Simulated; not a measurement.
# Reading a saddle point

A first-order saddle point of SiH$_{5}$F, singlet, PBE0-D4/def2-TZVP, with one imaginary mode of 1132i cm⁻¹:

```xyz
7
angstrom
Si -0.4072 -0.2134 -0.0626
F 1.4116 -0.4287 0.5722
H -0.1658 -1.2813 -1.0536
H -1.5248 0.5884 -0.6545
H -0.8967 -0.5751 1.2829
H 1.1337 0.6700 0.1515
H 0.4492 1.2400 -0.2358
```

Program: an electronic-structure code. Basis: def2-TZVPP and def2-QZVPP. Cores are frozen in the correlated methods. Extrapolation: Hartree–Fock as exp(−7.88 √X), correlation as X^−2.97.

(1) Which contacts change along the imaginary mode, and what lies on either side? (A judgement: the text doesn't fix the answer.)

(2) Which side is lower, and how far does the saddle lie above each? (To be estimated.)

T1 diagnostic: at most 0.014.

## Answers

(1) By the calculation: The step is SiH₃F ([F][SiH3]) + H₂ → SiH₄ + HF, with the molecules in contact on both sides. Shortening one way: Si1–H7, F2–H6; lengthening the same way: Si1–F2, H6–H7.
```csv
pair,one side (Å),saddle (Å),other side (Å)
Si1–H7,4.22,1.70,1.49
F2–H6,2.65,1.21,0.93
Si1–F2,1.60,1.94,3.54
H6–H7,0.75,0.97,1.78
```

(2) By the calculation: The side with Si1–F2, H6–H7 short is lower by 24.40 kcal/mol; the saddle lies 59.95 kcal/mol above it and 35.55 kcal/mol above the other (CCSD(T) at an estimated basis limit (MP2 extrapolated from triple and quadruple zeta, plus CCSD(T) − MP2 in triple zeta); electronic energies).

Labels in which every atom is bracketed show which atoms are joined, not bond orders.

For scale, one of the runs: CCSD(T)/def2-TZVPP, 143 basis functions (an equivalent command: `dft run in.yaml --threads 2`). The run took 6.5 s on 2 CPU threads (shared host), with 0.99 GiB of host memory at its peak.
